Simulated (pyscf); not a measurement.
## Routes from H₃C–SiH₂• + HCl

Candidate steps break at most two bonds and form at most two. Each was searched with GFN2-xTB (tblite) first. Single points on ωB97X-D3(BJ)/def2-SVP structures (PySCF, gas phase). Energies: ωB97M-D3(BJ)/def2-TZVP, kJ/mol, from the separated reactants, doublet surface; ΔG‡ with ideal gas, 1 atm, RRHO with modes under 100 cm⁻¹ raised to 100, one conformer, R ln 2 for chiral ones without a mode under 150 cm⁻¹.

```csv
products,type,ΔE‡,ΔE,ΔG‡ 298 K,ΔG‡ 900 K,ν‡ (cm⁻¹)
H₃C–SiH₂–Cl + H•,chlorine-atom transfer,26.8,-38.5,63.7,148.0,401i
H₃C–SiH•–Cl + H₂,concerted two-bond exchange,108.9,-82.5,147.2,229.9,956i
```

Plain bond fissions and candidates not yet searched are not listed, and one of them may be faster. Each barrier is that of the saddle found; lower ones may exist.
